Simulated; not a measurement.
Input file:

```yaml
crystal:
  periodic: [false, false, false]
  atoms:
    - { symbol: Cl, position_ang: [-0.515246, 0.767794, -2.577544] }
    - { symbol: C, position_ang: [0.050506, 0.253739, -0.954644] }
    - { symbol: C, position_ang: [-1.066029, 0.113004, 0.042782] }
    - { symbol: H, position_ang: [-0.573302, -0.200774, 0.963576] }
    - { symbol: C, position_ang: [1.549862, -0.706097, 1.890928] }
    - { symbol: "N", position_ang: [2.569069, -0.950441, 2.422448] }
    - { symbol: H, position_ang: [0.789387, 0.992155, -0.618346] }
    - { symbol: H, position_ang: [0.587279, -0.694898, -1.082177] }
    - { symbol: H, position_ang: [-1.798971, -0.643471, -0.280013] }
    - { symbol: H, position_ang: [-1.592455, 1.068989, 0.193089] }
total_charge: -1
basis:
  gaussian: { orbitals: def2-SVP }
hamiltonian:
  xc: pbe0
  dispersion: d4
relax:
  f_tol: 0.03
  max_steps: 50
```

Run as:

```bash
$ dft run input.yaml --threads 2 --pin off --max-ram 3072MiB --backend cpu --events-out ev --progress --plain --runs-dir out
```

Hardware: 2 threads of Arm Neoverse N1, on a shared host.

Roughly how long does this run take, and how much memory?

33 s, with a peak of 0.2 GiB, for 8 ionic steps.
